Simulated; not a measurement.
Molecular dynamics of FH$_{5}$Si

input.yaml

```yaml
crystal:
  periodic: [false, false, false]
  atoms:
    - { symbol: Si, position_ang: [-0.197637, 0.0, -0.045643] }
    - { symbol: H, position_ang: [0.052736, -2.0e-06, 1.664332] }
    - { symbol: H, position_ang: [1.301973, 2.0e-06, -0.075227] }
    - { symbol: H, position_ang: [-0.562517, 1.271496, -0.711432] }
    - { symbol: H, position_ang: [-0.562515, -1.271497, -0.711428] }
    - { symbol: F, position_ang: [-1.873754, 3.0e-06, 0.892756] }
    - { symbol: H, position_ang: [-0.923985, -2.0e-06, 1.627041] }
basis:
  gaussian: { orbitals: def2-SVP }
hamiltonian:
  xc: cam_b3lyp
  dispersion: d4
md:
  timestep: 0.5
  n_steps: 200
  ensemble: nve
  temperature: 100.0
  initial_velocities: maxwell_boltzmann
  seed: 8157
```

Run as:

```bash
$ dft run input.yaml --threads 1 --pin off --max-ram 2048MiB --backend cpu --events-out ev --progress --plain --runs-dir out
```

It starts at the highest image of a converged band. Of that band: Neighbouring images differ by up to 1.4 eV, so the band resolves the path poorly. A vibrational analysis at the climbing image gives 2 clearly imaginary modes (1210i, 116i cm⁻¹): a point of higher order, so a lower path passes nearby.

Output, in part (step lines, the closing report, with atoms numbered from 0):

```
md step     0: t =     0.00 fs  T =   100.0 K  F+E_penalty+E_count = -10668.73216411 eV  E_kin = 0.064630 eV  conserved = -10668.66753411 eV  (21 SCF iters)
md step     1: t =     0.50 fs  T =    98.0 K  F+E_penalty+E_count = -10668.73087201 eV  E_kin = 0.063355 eV  conserved = -10668.66751730 eV  (23 SCF iters)
md step     2: t =     1.00 fs  T =    92.3 K  F+E_penalty+E_count = -10668.72712252 eV  E_kin = 0.059647 eV  conserved = -10668.66747548 eV  (23 SCF iters)
md step     3: t =     1.50 fs  T =    83.8 K  F+E_penalty+E_count = -10668.72157026 eV  E_kin = 0.054156 eV  conserved = -10668.66741407 eV  (23 SCF iters)
md step     4: t =     2.00 fs  T =    74.0 K  F+E_penalty+E_count = -10668.71517488 eV  E_kin = 0.047832 eV  conserved = -10668.66734308 eV  (23 SCF iters)
md step     5: t =     2.50 fs  T =    64.6 K  F+E_penalty+E_count = -10668.70904771 eV  E_kin = 0.041774 eV  conserved = -10668.66727407 eV  (23 SCF iters)
md step     6: t =     3.00 fs  T =    57.3 K  F+E_penalty+E_count = -10668.70427176 eV  E_kin = 0.037054 eV  conserved = -10668.66721786 eV  (23 SCF iters)
md step     7: t =     3.50 fs  T =    53.5 K  F+E_penalty+E_count = -10668.70172963 eV  E_kin = 0.034547 eV  conserved = -10668.66718276 eV  (23 SCF iters)
[... lines left out ...]
Total energy: -10669.81603344 eV, -392.1085069680 hartree
Atom 0 at     0.984463    -0.003269    -0.598104 Å, force    -0.324015    -0.489122     0.098202 eV/Å
Atom 1 at     2.227238     0.079427     0.272290 Å, force    -0.539335    -0.045803    -0.350358 eV/Å
Atom 2 at     1.280165     0.060205    -2.040164 Å, force     0.385595    -0.003708    -0.235292 eV/Å
Atom 3 at     0.043949     1.127883    -0.381807 Å, force     0.060634     0.045584     0.306836 eV/Å
Atom 4 at     0.213620    -1.306416    -0.419570 Å, force     0.407513     0.492642     0.183570 eV/Å
Atom 5 at    -3.670081     0.006454     1.891137 Å, force     0.275242     0.003997    -1.970580 eV/Å
Atom 6 at    -3.538573     0.008389     0.938146 Å, force    -0.265633    -0.003590     1.967621 eV/Å
Dipole moment:     0.110190     0.008277    -0.357910 e Å
```

The steps, from the saved trajectory:

```json
{"time (fs)": "0.0", "T (K)": "100", "potential energy less start (eV)": "0.000", "conserved less start (meV/atom)": "0.00"}
{"time (fs)": "3.0", "T (K)": "57", "potential energy less start (eV)": "0.028", "conserved less start (meV/atom)": "0.05"}
{"time (fs)": "6.0", "T (K)": "96", "potential energy less start (eV)": "0.003", "conserved less start (meV/atom)": "0.03"}
{"time (fs)": "9.0", "T (K)": "207", "potential energy less start (eV)": "-0.069", "conserved less start (meV/atom)": "0.01"}
{"time (fs)": "12.0", "T (K)": "337", "potential energy less start (eV)": "-0.153", "conserved less start (meV/atom)": "0.07"}
{"time (fs)": "15.0", "T (K)": "708", "potential energy less start (eV)": "-0.393", "conserved less start (meV/atom)": "-0.09"}
{"time (fs)": "18.0", "T (K)": "966", "potential energy less start (eV)": "-0.559", "conserved less start (meV/atom)": "0.05"}
{"time (fs)": "21.0", "T (K)": "1298", "potential energy less start (eV)": "-0.774", "conserved less start (meV/atom)": "0.00"}
{"time (fs)": "24.0", "T (K)": "1513", "potential energy less start (eV)": "-0.914", "conserved less start (meV/atom)": "-0.09"}
{"time (fs)": "27.0", "T (K)": "1655", "potential energy less start (eV)": "-1.005", "conserved less start (meV/atom)": "-0.02"}
{"time (fs)": "30.0", "T (K)": "1786", "potential energy less start (eV)": "-1.089", "conserved less start (meV/atom)": "0.09"}
{"time (fs)": "33.0", "T (K)": "1875", "potential energy less start (eV)": "-1.147", "conserved less start (meV/atom)": "0.01"}
{"time (fs)": "36.0", "T (K)": "2019", "potential energy less start (eV)": "-1.241", "conserved less start (meV/atom)": "-0.13"}
{"time (fs)": "39.0", "T (K)": "1993", "potential energy less start (eV)": "-1.223", "conserved less start (meV/atom)": "0.01"}
{"time (fs)": "42.0", "T (K)": "1977", "potential energy less start (eV)": "-1.212", "conserved less start (meV/atom)": "0.07"}
{"time (fs)": "45.0", "T (K)": "2043", "potential energy less start (eV)": "-1.257", "conserved less start (meV/atom)": "-0.11"}
{"time (fs)": "48.0", "T (K)": "2019", "potential energy less start (eV)": "-1.241", "conserved less start (meV/atom)": "-0.11"}
{"time (fs)": "51.0", "T (K)": "1978", "potential energy less start (eV)": "-1.213", "conserved less start (meV/atom)": "0.04"}
{"time (fs)": "54.0", "T (K)": "1957", "potential energy less start (eV)": "-1.200", "conserved less start (meV/atom)": "0.08"}
{"time (fs)": "57.0", "T (K)": "2002", "potential energy less start (eV)": "-1.230", "conserved less start (meV/atom)": "-0.08"}
{"time (fs)": "60.0", "T (K)": "1956", "potential energy less start (eV)": "-1.200", "conserved less start (meV/atom)": "-0.06"}
{"time (fs)": "63.0", "T (K)": "1883", "potential energy less start (eV)": "-1.152", "conserved less start (meV/atom)": "0.10"}
{"time (fs)": "66.0", "T (K)": "1883", "potential energy less start (eV)": "-1.152", "conserved less start (meV/atom)": "0.03"}
{"time (fs)": "69.0", "T (K)": "1900", "potential energy less start (eV)": "-1.164", "conserved less start (meV/atom)": "-0.11"}
{"time (fs)": "72.0", "T (K)": "1925", "potential energy less start (eV)": "-1.180", "conserved less start (meV/atom)": "-0.09"}
{"time (fs)": "75.0", "T (K)": "1847", "potential energy less start (eV)": "-1.128", "conserved less start (meV/atom)": "0.08"}
{"time (fs)": "78.0", "T (K)": "1873", "potential energy less start (eV)": "-1.146", "conserved less start (meV/atom)": "-0.02"}
{"time (fs)": "81.0", "T (K)": "1886", "potential energy less start (eV)": "-1.155", "conserved less start (meV/atom)": "-0.13"}
{"time (fs)": "84.0", "T (K)": "1793", "potential energy less start (eV)": "-1.094", "conserved less start (meV/atom)": "0.03"}
{"time (fs)": "87.0", "T (K)": "1837", "potential energy less start (eV)": "-1.122", "conserved less start (meV/atom)": "0.09"}
{"time (fs)": "90.0", "T (K)": "1845", "potential energy less start (eV)": "-1.128", "conserved less start (meV/atom)": "-0.01"}
{"time (fs)": "93.0", "T (K)": "1875", "potential energy less start (eV)": "-1.148", "conserved less start (meV/atom)": "-0.10"}
{"time (fs)": "96.0", "T (K)": "1854", "potential energy less start (eV)": "-1.133", "conserved less start (meV/atom)": "0.00"}
{"time (fs)": "99.0", "T (K)": "1763", "potential energy less start (eV)": "-1.074", "conserved less start (meV/atom)": "0.09"}
```

The run went to its last step. The conserved energy stayed within 0.15 meV per atom of its start (net change 0.058 meV per atom), so the integration is sound. The kinetic energy rose, since the run started high on the potential surface and went downhill. It ends in pieces (FH + H4Si), so much of that is their flight and rotation, not heat. A run of 0.1 ps of so small a system gives no equilibrium averages. The orbitals stay closed-shell, which can raise the energy where a bond breaks towards radicals; this wasn't checked here.

Between its relaxed ends the band would form Si1–F6, H2–H7 and break Si1–H2, F6–H7. These pairs go: Si1–F6 1.92 → 5.28 Å, H2–H7 0.98 → 5.80 Å, Si1–H2 1.73 → 1.52 Å, F6–H7 1.20 → 0.96 Å. In the last frame they stand as before the step (other bonds may differ from the relaxed reactants and products). It ends as FH + H4Si. Pairs count as bonded within 1.25 times the sum of covalent radii (0.12 Å more for H–H).

Last frame:

```xyz
7
Properties=species:S:1:pos:R:3
Si 0.985 -0.003 -0.598
H 2.227 0.079 0.272
H 1.280 0.060 -2.040
H 0.044 1.128 -0.382
H 0.214 -1.306 -0.420
F -3.670 0.006 1.891
H -3.539 0.008 0.938
```

The run took 4 min on 1 thread of Arm Neoverse V1, with other jobs on the host, peak memory 0.11 GiB.
